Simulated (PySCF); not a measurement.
Ranking problems on computed properties.

Each SMILES stands for a single optimised conformer of the isolated species (atoms past krypton carry core potentials, spin–orbit coupling is left out); the electronic structure was computed with PySCF and density fitting.

Dipoles, sizes and rotational constants follow the conformer. The torsions of the flexible species, by atom-mapped SMILES:
- `[CH:1]#[C:2][c:3]1[cH:4][cH:5][c:6]([CH:7]=[O:8])[cH:9][cH:10]1`: C5–C6–C7–O8 179°
- `[CH3:1][CH2:2][N:3]=[C:4]=[S:5]`: C1–C2–N3–C4 -1°
- `[CH2:1]=[CH:2][c:3]1[cH:4][n:5][cH:6][s:7]1`: C1–C2–C3–C4 180°
- `[CH:1]#[C:2][C:3](=[O:4])[c:5]1[cH:6][cH:7][cH:8][cH:9][cH:10]1`: C2–C3–C5–C6 178°
- `[SiH3:1][CH2:2][SiH2:3][O:4][SiH2:5][Br:6]`: Si1–C2–Si3–O4 -58°, C2–Si3–O4–Si5 84°, Si3–O4–Si5–Br6 10°

(1) Rank by electronic spatial extent ⟨r²⟩ about the centre of nuclear charge, lowest first (CAM-B3LYP/def2-SVPD at PBE0-D3(BJ)/def2-SVP geometries).
A. `C#CC(=O)c1ccccc1`
B. `CCN=C=S`
C. `C/C=N\[SiH3]`
D. `[SiH3]C[SiH2]O[SiH2]Br`
E. `c1ncc(C=C)s1`
F. `C#Cc1ccc(C=O)cc1`
G. `N#C/C(F)=C\F`
H. `Fc1ccccc1`

(2) Give the two extremes of that set in Å².

(3) Rank by vertical ionisation energy, lowest first (ΔSCF CAM-B3LYP/def2-SVPD at PBE0-D3(BJ)/def2-SVP geometries).
A. `C#CC(=O)C1=CC=CC=C1`
B. `Fc1ccccc1`
C. `N#C/C(F)=C\F`
D. `C/C=N\[SiH3]`
E. `[SiH3]C[SiH2]O[SiH2]Br`

(4) Give the two extremes of that set in kJ/mol.

(5) Rank by smallest rotational constant, lowest first (PBE0-D3(BJ)/def2-SVP).
A. `[SiH3]C[SiH2]O[SiH2]Br`
B. `C/C=N\[SiH3]`
C. `C=Cc1cncs1`
D. `C#CC(=O)C1=CC=CC=C1`
E. `CCN=C=S`
F. `Fc1ccccc1`
G. `N#[C][Ru]([C]#N)(<-[C-]#[O+])(<-[C-]#[O+])(<-[C-]#[O+])<-[C-]#[O+]`
H. `N#C/C(F)=C\F`

(6) Rank by HOMO–LUMO gap, lowest first (CAM-B3LYP/def2-SVPD at PBE0-D3(BJ)/def2-SVP geometries).
A. `C#Cc1ccc(C=O)cc1`
B. `s1c(cnc1)C=C`
C. `N#C/C(F)=C\F`
D. `[SiH3]C[SiH2]O[SiH2]Br`
E. `N#[C][Ru]([C]#N)(<-[C-]#[O+])(<-[C-]#[O+])(<-[C-]#[O+])<-[C-]#[O+]`
F. `CCN=C=S`
G. `c1ccc(C(C#C)=O)cc1`

(7) Rank by lowest singlet excitation, lowest first (TDDFT CAM-B3LYP/def2-SVPD at PBE0-D3(BJ)/def2-SVP geometries).
A. `[SiH2](Br)O[SiH2]C[SiH3]`
B. `N#C/C(F)=C\F`
C. `CCN=C=S`
D. `C(=C)c1cncs1`
E. `N#[C][Ru]([C]#N)(<-[C-]#[O+])(<-[C-]#[O+])(<-[C-]#[O+])<-[C-]#[O+]`
F. `C(C(c1ccccc1)=O)#C`

(8) By how much do the two ends of that ranking differ?

(9) Rank by dipole moment, highest first (CAM-B3LYP/def2-SVPD at PBE0-D3(BJ)/def2-SVP geometries).
A. `C#[N]->[W](<-[C-]#[O+])(<-[C-]#[O+])(<-[C-]#[O+])(<-[C-]#[O+])<-[C-]#[O+]`
B. `CCN=C=S`
C. `N#[C][Ru]([C]#N)(<-[C-]#[O+])(<-[C-]#[O+])(<-[C-]#[O+])<-[C-]#[O+]`
D. `C/C=N\[SiH3]`
E. `C#Cc1ccc(C=O)cc1`

Answers

(1) C (482 bohr²), G (532 bohr²), H (651 bohr²), B (763 bohr²), E (846 bohr²), A (1485 bohr²), F (1694 bohr²), D (1979 bohr²).

(2) `C/C=N\[SiH3]`: 135 Å²; `[SiH3]C[SiH2]O[SiH2]Br`: 554 Å².

(3) D (9.04 eV), B (9.31 eV), A (9.58 eV), E (10.45 eV), C (10.84 eV).

(4) `C/C=N\[SiH3]`: 872 kJ/mol; `N#C/C(F)=C\F`: 1046 kJ/mol.

(5) A (0.572 GHz), G (0.627 GHz), D (0.728 GHz), C (1.373 GHz), E (1.510 GHz), F (1.770 GHz), H (1.967 GHz), B (2.806 GHz).

(6) A (7.15 eV), B (7.38 eV), G (7.63 eV), E (8.60 eV), C (8.87 eV), F (9.18 eV), D (10.49 eV).

(7) F (3.80 eV), D (4.78 eV), C (5.01 eV), E (5.43 eV), B (5.93 eV), A (7.04 eV).

(8) By 3.24 eV, between `[SiH3]C[SiH2]O[SiH2]Br` and `C#CC(=O)c1ccccc1`.

(9) C (8.27 D), A (6.57 D), B (4.01 D), E (3.16 D), D (2.23 D).

Wall time of the runs with 7 to 16 atoms in the input: PBE0-D3(BJ)/def2-SVP geometry optimisation (8 runs), 16 s to 7.5 min each; TDDFT CAM-B3LYP/def2-SVPD (10 runs), 24 s to 7.1 min each. They ran on one thread of various AMD EPYC, Arm Neoverse and Intel Xeon processors (where recorded). This isn't a like-for-like benchmark. Some hosts were shared, so the times are rough.
